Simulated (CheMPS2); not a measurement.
# BH3Cl− (SMILES [BH3-]Cl): DMRG/STO-3G, part 2 of 2

CheMPS2 1.8.12.

## Step 3: Doublet neutral BH3Cl: a single-point energy at DMRG/STO-3G

integrals.py reads:

```python
from pyscf import ao2mo, cc, dft, gto, mcscf, mp, scf
from pyscf.tools import fcidump

geom = "mol.xyz"
mol = gto.M(
    atom=geom,
    basis="sto-3g",
    spin=1,
    verbose=3,
    max_memory=2000,
)
print("basis functions = %d" % (mol.nao))
mf = scf.ROHF(mol)
mf.conv_tol = 1e-10
mf.max_cycle = 200
mf.kernel()
if not mf.converged:
    mf = mf.newton().run(mf.mo_coeff, mf.mo_occ)
print("E(SCF) = %.10f" % (mf.e_tot))
ref = scf.UHF(mol).run(mf.make_rdm1(), conv_tol=1e-10)
pt = mp.MP2(ref, frozen=6).run()
mycc = cc.CCSD(ref, frozen=6)
mycc.max_cycle = 150
mycc.kernel()
print("E(MP2) = %.10f" % (pt.e_tot))
if mycc.converged:
    print(f"CCSD total energy = {mycc.e_tot:.10f}")
    print("E(CCSD(T)) = %.10f" % (mycc.e_tot + mycc.ccsd_t()))
ks = dft.UKS(mol, xc="m06l").set(conv_tol=1e-9, verbose=3).run(mf.make_rdm1())
if ks.converged:
    print(f"E(M06-L) = {ks.e_tot:.8f}")
ks = dft.UKS(mol, xc="b3lyp").set(conv_tol=1e-9, verbose=3).run(mf.make_rdm1())
if ks.converged:
    print("E(B3LYP) = %.8f" % (ks.e_tot))
ks = dft.UKS(mol, xc="revpbe").set(conv_tol=1e-9, verbose=3).run(mf.make_rdm1())
if ks.converged:
    print("E(revPBE) = %.8f" % (ks.e_tot))
ks = dft.UKS(mol, xc="bhandhlyp").set(conv_tol=1e-9, verbose=3).run(mf.make_rdm1())
if ks.converged:
    print(f"E(BHLYP) = {ks.e_tot:.8f}")
ks = dft.UKS(mol, xc="hse06").set(conv_tol=1e-9, verbose=3).run(mf.make_rdm1())
if ks.converged:
    print("E(HSE06) = %.8f" % (ks.e_tot))
occ_no, mo = mcscf.addons.make_natural_orbitals(mp.MP2(mf.to_uhf(), frozen=6).run())
mf.mo_coeff = mo
cas = mcscf.CASCI(mf, 11, 13)
h1, ecore = cas.get_h1eff()
fcidump.from_integrals("FCIDUMP", h1, cas.get_h2eff(), 11, 13, nuc=ecore, ms=1)
ci = mcscf.CASCI(mf, 11, (7, 6))
ci.fix_spin_(ss=0.75)
ci.fcisolver.conv_tol = 1e-10
ci.fcisolver.max_cycle = 200
ci.kernel()
print(f"FCI energy = {ci.e_tot:.10f}")
```

dmrg.input reads:

```
FCIDUMP = FCIDUMP
GROUP = 0
MULTIPLICITY = 2
NELECTRONS = 13
IRREP = 0
EXCITATION = 0
SWEEP_STATES = 25, 50, 100, 100
SWEEP_ENERGY_CONV = 1e-04, 1e-04, 1e-04, 1e-06
SWEEP_MAX_SWEEPS = 3, 3, 2, 6
SWEEP_NOISE_PREFAC = 0.05, 0.05, 0.005, 0.0
SWEEP_DVDSON_RTOL = 3e-04, 3e-04, 3e-04, 3e-05
NOCC = 0
NACT = 11
NVIR = 0
MOLCAS_FIEDLER = FALSE
PRINT_CORR = TRUE
TMP_FOLDER = .
```

Started as:

```sh
$ python integrals.py && chemps2 --file=dmrg.input
```

What it wrote:

```text
$ python integrals.py
basis functions = 17
converged SCF energy = -480.592090901444
E(SCF) = -480.5920909014
converged SCF energy = -480.592975172486  <S^2> = 0.75343655  2S+1 = 2.0034336
E(UMP2) = -480.640360866874  E_corr = -0.0473856943878399
E(SCS-UMP2) = -480.646109343103  E_corr = -0.0531341706169599
E(UCCSD) = -480.6641906135506  E_corr = -0.07121544106426934
E(MP2) = -480.6403608669
CCSD total energy = -480.6641906136
UCCSD(T) correction = -0.000914465966379407
E(CCSD(T)) = -480.6651050795

WARN: HOMO -0.227611225900198 >= LUMO -0.226871734192382

WARN: HOMO -0.226851789914366 >= LUMO -0.226566483257071

WARN: HOMO -0.22656099647276 >= LUMO -0.22622683768306

WARN: HOMO -0.22681072756532 >= LUMO -0.226224019889353

WARN: HOMO -0.227001135841802 >= LUMO -0.22604968165071

SCF not converged.
SCF energy = -481.445517775991 after 50 cycles  <S^2> = 0.75075543  2S+1 = 2.0007553
converged SCF energy = -481.451254776899  <S^2> = 0.75152807  2S+1 = 2.0015275
E(B3LYP) = -481.45125478

WARN: HOMO -0.215846841919417 >= LUMO -0.214983555229912

WARN: HOMO -0.21522227790596 >= LUMO -0.214524410748119

WARN: HOMO -0.215440136559991 >= LUMO -0.214604548769935

WARN: HOMO -0.215223416981681 >= LUMO -0.214240336617245

WARN: HOMO -0.214945968272724 >= LUMO -0.21397532811349

WARN: HOMO -0.215018553295944 >= LUMO -0.214578541351807

WARN: HOMO -0.215238650323409 >= LUMO -0.214625998358593

WARN: HOMO -0.215343109947215 >= LUMO -0.215053247144334

SCF not converged.
SCF energy = -481.361321708587 after 50 cycles  <S^2> = 0.75045813  2S+1 = 2.0004581
converged SCF energy = -481.440969773154  <S^2> = 0.75292255  2S+1 = 2.0029204
E(BHLYP) = -481.44096977
converged SCF energy = -481.292352748021  <S^2> = 0.75160125  2S+1 = 2.0016006
E(HSE06) = -481.29235275
E(UMP2) = -480.639055898294  E_corr = -0.04696499684974
E(SCS-UMP2) = -480.644905266031  E_corr = -0.0528143645868689
CASCI E = -480.665689027462  E(CI) = -33.9889484757176  S^2 = 0.7500000
FCI energy = -480.6656890275

$ chemps2 --file=dmrg.input

Running chemps2 version 1.8.12 () with the following options:

   FCIDUMP            = FCIDUMP
   GROUP              = c1
   MULTIPLICITY       = 2
   NELECTRONS         = 13
   IRREP              = A
   EXCITATION         = 0
   SWEEP_STATES       = [ 25 ; 50 ; 100 ; 100 ]
   SWEEP_ENERGY_CONV  = [ 0.0001 ; 0.0001 ; 0.0001 ; 1e-06 ]
   SWEEP_MAX_SWEEPS   = [ 3 ; 3 ; 2 ; 6 ]
   SWEEP_NOISE_PREFAC = [ 0.05 ; 0.05 ; 0.005 ; 0 ]
   SWEEP_DVDSON_RTOL  = [ 0.0003 ; 0.0003 ; 0.0003 ; 3e-05 ]
   NOCC               = [ 0 ]
   NACT               = [ 11 ]
   NVIR               = [ 0 ]
   MOLCAS_2RDM        =
   MOLCAS_3RDM        =
   MOLCAS_F4RDM       =
   MOLCAS_FOCK        =
   MOLCAS_FIEDLER     = FALSE
   MOLCAS_MPS         = FALSE
   MOLCAS_STATE_AVG   = FALSE
   PRINT_CORR         = TRUE
   TMP_FOLDER         = .

CheMPS2::Hamiltonian : Reading FCIDUMP file FCIDUMP
CheMPS2::Hamiltonian : Finished reading FCIDUMP file FCIDUMP

   CheMPS2: a spin-adapted implementation of DMRG for ab initio quantum chemistry

   Stats: nIt(DAVIDSON) = 14
Energy at sites (9, 10) is -477.446226742188
   Stats: nIt(DAVIDSON) = 31
Energy at sites (8, 9) is -479.265135472006
   Stats: nIt(DAVIDSON) = 14
Energy at sites (7, 8) is -480.575378595403
   Stats: nIt(DAVIDSON) = 5
Energy at sites (6, 7) is -480.597301886233
   Stats: nIt(DAVIDSON) = 4
Energy at sites (5, 6) is -480.604877655074
   Stats: nIt(DAVIDSON) = 4
Energy at sites (4, 5) is -480.602713144849
   Stats: nIt(DAVIDSON) = 4
Energy at sites (3, 4) is -480.605701376537
   Stats: nIt(DAVIDSON) = 3
Energy at sites (2, 3) is -480.605759649565
   Stats: nIt(DAVIDSON) = 1
Energy at sites (1, 2) is -480.605759649698
******************************************************************
***  Information on left sweep 0 of instruction 0:
***     Elapsed wall time        = 0.581356 seconds
***     Minimum energy           = -480.605759649698
***     Maximum discarded weight = 0
******************************************************************
   Stats: nIt(DAVIDSON) = 1
Energy at sites (0, 1) is -480.605759649698
   Stats: nIt(DAVIDSON) = 1
Energy at sites (1, 2) is -480.605759649698
   Stats: nIt(DAVIDSON) = 1
Energy at sites (2, 3) is -480.605759649698
   Stats: nIt(DAVIDSON) = 3
Energy at sites (3, 4) is -480.605807772018
[... 13 lines left out ...]
***     Minimum energy           = -480.632932642424
***     Maximum discarded weight = 2.26620071291314e-05
[... 6 lines left out ...]
***     Minimum energy           = -480.656925423931
***     Maximum discarded weight = 0.000174371444402236
[... 5 lines left out ...]
***     Minimum energy           = -480.660923197979
***     Maximum discarded weight = 0.000453520444800957
[... 6 lines left out ...]
***     Minimum energy           = -480.662755460681
***     Maximum discarded weight = 0.000574895918125352
[... 5 lines left out ...]
***     Minimum energy           = -480.662696850178
***     Maximum discarded weight = 0.000533961988482136
[... 7 lines left out ...]
***     Maximum discarded weight during the last sweep     = 0.000533961988482136
[... 5 lines left out ...]
***     Minimum energy           = -480.663766541213
***     Maximum discarded weight = 2.5262014760255e-05
[... 5 lines left out ...]
***     Minimum energy           = -480.664419051117
***     Maximum discarded weight = 8.64822529144455e-05
[... 6 lines left out ...]
***     Minimum energy           = -480.664830330823
***     Maximum discarded weight = 9.27969931426776e-05
[... 5 lines left out ...]
***     Minimum energy           = -480.664835089139
***     Maximum discarded weight = 9.31310221744166e-05
[... 6 lines left out ...]
***     Minimum energy           = -480.664888379252
***     Maximum discarded weight = 9.50036411389228e-05
[... 5 lines left out ...]
***     Minimum energy           = -480.664888729428
***     Maximum discarded weight = 9.47403895785221e-05
[... 7 lines left out ...]
***     Maximum discarded weight during the last sweep     = 9.47403895785221e-05
[... 5 lines left out ...]
***     Minimum energy           = -480.66551564953
***     Maximum discarded weight = 9.90404124636334e-06
[... 5 lines left out ...]
***     Minimum energy           = -480.665569867847
***     Maximum discarded weight = 1.50231430653349e-05
[... 6 lines left out ...]
***     Minimum energy           = -480.665620248857
***     Maximum discarded weight = 1.59058663644384e-05
[... 5 lines left out ...]
***     Minimum energy           = -480.665620441061
***     Maximum discarded weight = 1.59072279489383e-05
[... 7 lines left out ...]
***     Maximum discarded weight during the last sweep     = 1.59072279489383e-05
[... 5 lines left out ...]
***     Minimum energy           = -480.665621014921
***     Maximum discarded weight = 1.62969504658847e-05
[... 5 lines left out ...]
***     Minimum energy           = -480.665621064692
***     Maximum discarded weight = 1.62490840691677e-05
[... 6 lines left out ...]
***     Minimum energy encountered during the last sweep   = -480.665621064692
***     Maximum discarded weight during the last sweep     = 1.62490840691677e-05
******************************************************************
********************************************
***  2-RDM and Correlations calculation  ***
********************************************
   N(N-1)                     = 156
   Double trace of DMRG 2-RDM = 156
   Econst + 0.5 * trace(2DM-A * Ham) = -480.665574328722
   NOON of irrep A = [ 1.99951140505187 , 1.99937253117605 , 1.98321173908163 , 1.97284780554482 , 1.97046258156159 , 1.96363957368054 , 1.01865845424861 , 0.0278930067895216 , 0.0227742118262001 , 0.0210263041808163 , 0.0206023868583597 ].
   Single-orbital entropies (Hamiltonian index order is used!) = [ 0.0052391631155867 , 0.00697094778910034 , 0.113504768383865 , 0.141880665046507 , 0.117305919883196 , 0.301454261155003 , 0.877872278479496 , 0.124085052451999 , 0.112098250564718 , 0.106866833415323 , 0.128244748926956 ].
   Idistance(0) = 1.01992284541343
   Idistance(1) = 3.23417457782386
   Idistance(2) = 14.8121358901404
***************************************************
***  Timing information 2-RDM and Correlations  ***
***************************************************
***     Elapsed wall time        = 0.110072 seconds
***************************************************
--------------------------------------------------------
Spin correlation function = 4 * ( < S_i^z S_j^z > - < S_i^z > * < S_j^z > )
Hamiltonian index order is used!

   Columns 1 to 8

    0.000490    0.000000   -0.000013   -0.000012   -0.000003    0.000004   -0.000238   -0.000051
    0.000000    0.000712   -0.000005   -0.000031   -0.000071   -0.000064   -0.000000   -0.000076
   -0.000013   -0.000005    0.016580   -0.000551   -0.001163   -0.001775    0.000599   -0.005737
[... 7 lines of this table left out ...]
   -0.000071   -0.000007   -0.005472   -0.005818    0.000115   -0.001243   -0.001459   -0.001804

   Columns 9 to 11

   -0.000001   -0.000015   -0.000071
   -0.000378   -0.000009   -0.000007
   -0.001875   -0.000150   -0.005472
[... 7 lines of this table left out ...]
   -0.001721   -0.002111    0.019265

--------------------------------------------------------
Spin-flip correlation function = < S_i^+ S_j^- > + < S_i^- S_j^+ >
Hamiltonian index order is used!

   Columns 1 to 8

    0.000490    0.000000   -0.000013   -0.000012   -0.000003    0.000004   -0.000238   -0.000051
    0.000000    0.000712   -0.000005   -0.000031   -0.000071   -0.000064   -0.000000   -0.000076
   -0.000013   -0.000005    0.016580   -0.000551   -0.001163   -0.001775    0.000599   -0.005737
[... 7 lines of this table left out ...]
   -0.000071   -0.000007   -0.005472   -0.005818    0.000115   -0.001243   -0.001459   -0.001804

   Columns 9 to 11

   -0.000001   -0.000015   -0.000071
   -0.000378   -0.000009   -0.000007
   -0.001875   -0.000150   -0.005472
[... 7 lines of this table left out ...]
   -0.001721   -0.002111    0.019265

--------------------------------------------------------
Density correlation function = < n_i n_j > - < n_i > * < n_j >
Hamiltonian index order is used!

   Columns 1 to 8

    0.000743    0.000002    0.000021    0.000007    0.000021    0.000174   -0.000224   -0.000269
    0.000002    0.000936    0.000089    0.000041    0.000063    0.000329   -0.000505   -0.000272
    0.000021    0.000089    0.026224    0.000761    0.001518    0.011908   -0.010893   -0.012109
[... 7 lines of this table left out ...]
   -0.000298   -0.000160   -0.009196   -0.018047   -0.004255   -0.014450    0.010305    0.001870

   Columns 9 to 11

   -0.000095   -0.000082   -0.000298
   -0.000472   -0.000051   -0.000160
   -0.005617   -0.002707   -0.009196
[... 7 lines of this table left out ...]
    0.001830    0.002202    0.030198

--------------------------------------------------------
Singlet diradical correlation function = < d_i,up d_j,down > + < d_i,down d_j,up > - < d_i,up > * < d_j,down > - < d_i,down > * < d_j,up >
Hamiltonian index order is used!

   Columns 1 to 8

   -0.000000    0.000001    0.000019    0.000011    0.000012    0.000070    0.000027    0.000114
    0.000001   -0.000000    0.000047    0.000037    0.000070    0.000185   -0.000241    0.000111
    0.000019    0.000047   -0.000137    0.000655    0.001290    0.006555   -0.005608    0.006088
[... 7 lines of this table left out ...]
    0.000138    0.000037    0.005727    0.007518    0.000863    0.006344   -0.004715    0.001814

   Columns 9 to 11

    0.000031    0.000037    0.000138
    0.000397    0.000026    0.000037
    0.002346    0.001106    0.005727
[... 7 lines of this table left out ...]
    0.001759    0.002181   -0.000186

--------------------------------------------------------
Two-orbital mutual information = 0.5 * ( s1(i) + s1(j) - s2(i,j) ) * ( 1 - delta(i,j) )
Hamiltonian index order is used!

   Columns 1 to 8

    0           0.000038    0.000310    0.000109    0.000016    0.000107    0.000318    0.000454
    0.000038    0           0.000193    0.000056    0.000194    0.000408    0.000993    0.000336
    0.000310    0.000193    0           0.002222    0.001727    0.013954    0.012502    0.021310
[... 7 lines of this table left out ...]
    0.000544    0.000141    0.017619    0.031092    0.003048    0.015071    0.012096    0.006042

   Columns 9 to 11

    0.000085    0.000078    0.000544
    0.001173    0.000029    0.000141
    0.006847    0.002610    0.017619
[... 7 lines of this table left out ...]
    0.004931    0.004296    0

--------------------------------------------------------
```

Wall time 23 s (1 thread of Intel Xeon 6975P-C (Granite Rapids), shared host); peak memory 0.19 GiB.

## Step 4: Outcome

This closing draws on all 2 parts.

Level: DMRG/STO-3G, 6 core orbitals frozen.

| quantity | value |
| --- | --- |
| run 1, DMRG/STO-3G: total energy | -480.71770 Eh |
| run 1, DMRG/STO-3G: T1 diagnostic of the CCSD step | 0.005 |
| doublet neutral BH3Cl: total energy | -480.66562 Eh |
| vertical detachment energy (to the doublet neutral) | 1.417 eV |

What this shows: Removing an electron at fixed nuclei costs 1.42 eV (33 kcal/mol). In a minimal basis such a difference can be off by several eV, whatever the method.
